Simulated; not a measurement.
**Molecular dynamics, step by step**

C3H4ClN (SMILES Cl.C=CC#N), singlet, PBE0-D4/def2-SVP. Settings (timestep in fs, temperature in K; T counts 21 degrees of freedom):

```yaml
hamiltonian: {xc: pbe0, dispersion: d4}
md: {n_steps: 60, timestep: 0.5, temperature: 200, ensemble: nve, seed: 609, initial_velocities: maxwell_boltzmann}
```

Start (the SMILES describes the start alone):

| atom | x (Å) | y (Å) | z (Å) |
| --- | --- | --- | --- |
| Cl1 | -1.5689 | -0.9647 | -4.2030 |
| H2 | -1.0165 | -0.6697 | -3.0662 |
| C3 | 0.1385 | 0.2988 | 2.0590 |
| C4 | 0.8283 | 0.3464 | 0.9238 |
| C5 | 0.2456 | 0.0251 | -0.3333 |
| N6 | -0.2068 | -0.2306 | -1.3588 |
| H7 | -0.9054 | 0.0110 | 2.0780 |
| H8 | 0.6114 | 0.5494 | 3.0000 |
| H9 | 1.8738 | 0.6340 | 0.9003 |

| step | time (fs) | potential energy less the start (meV) | kinetic energy (meV) | T (K) |
| --- | --- | --- | --- | --- |
| 0 | 0.00 | 0.0 | 181.0 | 200 |
| 4 | 2.00 | 40.4 | 141.1 | 156 |
| 8 | 4.00 | 74.8 | 107.0 | 118 |
| 12 | 6.00 | 68.7 | 112.4 | 124 |
| 16 | 8.00 | 118.3 | 63.7 | 70 |
| 20 | 10.00 | 81.7 | 99.5 | 110 |
| 24 | 12.00 | 74.4 | 106.9 | 118 |
| 28 | 14.00 | 96.9 | 84.9 | 94 |
| 32 | 16.00 | 56.9 | 124.1 | 137 |
| 36 | 18.00 | 86.1 | 95.6 | 106 |
| 40 | 20.00 | 86.0 | 95.5 | 106 |
| 44 | 22.00 | 74.8 | 106.4 | 118 |
| 48 | 24.00 | 107.9 | 73.9 | 82 |
| 52 | 26.00 | 82.6 | 98.6 | 109 |
| 56 | 28.00 | 89.9 | 91.6 | 101 |
| 60 | 30.00 | 82.0 | 99.6 | 110 |

Step 36, positions (Å) and forces (eV/Å):

```tsv
atom	x	y	z	Fx	Fy	Fz
Cl1	-1.569	-0.946	-4.206	0.222	-0.002	0.104
H2	-0.766	-0.780	-3.187	-0.323	0.014	-0.092
C3	0.161	0.316	2.066	-0.303	-0.225	-0.451
C4	0.835	0.386	0.907	-1.633	-0.319	0.482
C5	0.203	0.023	-0.321	0.373	-0.172	-0.195
N6	-0.208	-0.320	-1.347	-0.044	0.083	0.004
H7	-0.874	-0.019	2.113	-0.214	-0.068	-0.267
H8	0.563	0.551	3.033	0.689	0.296	0.460
H9	1.845	0.703	0.844	1.232	0.393	-0.045
```

Step 44, positions (Å) and forces (eV/Å):

| atom | x | y | z | Fx | Fy | Fz |
| --- | --- | --- | --- | --- | --- | --- |
| Cl1 | -1.569 | -0.942 | -4.207 | 0.172 | -0.015 | 0.043 |
| H2 | -0.773 | -0.789 | -3.183 | -0.277 | 0.023 | -0.049 |
| C3 | 0.167 | 0.330 | 2.077 | -0.249 | -0.486 | 0.358 |
| C4 | 0.822 | 0.394 | 0.916 | 0.686 | 0.338 | -0.371 |
| C5 | 0.209 | 0.018 | -0.329 | -0.102 | -0.411 | -0.650 |
| N6 | -0.215 | -0.341 | -1.354 | 0.424 | 0.423 | 0.936 |
| H7 | -0.851 | -0.060 | 2.078 | -0.218 | 0.097 | 0.035 |
| H8 | 0.586 | 0.530 | 3.074 | 0.200 | 0.190 | -0.449 |
| H9 | 1.882 | 0.727 | 0.825 | -0.636 | -0.159 | 0.146 |

Step 56, positions (Å) and forces (eV/Å):

```csv
atom,x,y,z,Fx,Fy,Fz
Cl1,-1.567,-0.936,-4.209,-0.037,-0.048,-0.202
H2,-0.833,-0.791,-3.152,-0.050,0.053,0.189
C3,0.169,0.337,2.098,-0.051,-0.626,-1.510
C4,0.813,0.411,0.919,-1.227,-0.442,-0.376
C5,0.218,0.004,-0.347,0.400,0.248,1.232
N6,-0.219,-0.366,-1.350,-0.015,-0.004,-0.254
H7,-0.839,-0.078,2.058,-0.174,0.153,0.493
H8,0.665,0.552,3.030,0.099,0.257,0.440
H9,1.823,0.740,0.834,1.055,0.408,-0.012
```

Last step (60):

```tsv
atom	x (Å)	y (Å)	z (Å)
Cl1	-1.5667	-0.9346	-4.2109
H2	-0.8516	-0.7867	-3.1194
C3	0.1678	0.3353	2.1008
C4	0.8086	0.4168	0.9170
C5	0.2227	0.0003	-0.3481
N6	-0.2194	-0.3733	-1.3491
H7	-0.8317	-0.0647	2.0831
H8	0.6880	0.5735	3.0091
H9	1.8173	0.7541	0.8423
```

The run took about 49 s on 4 CPU threads of an Arm Neoverse V2 (shared host).
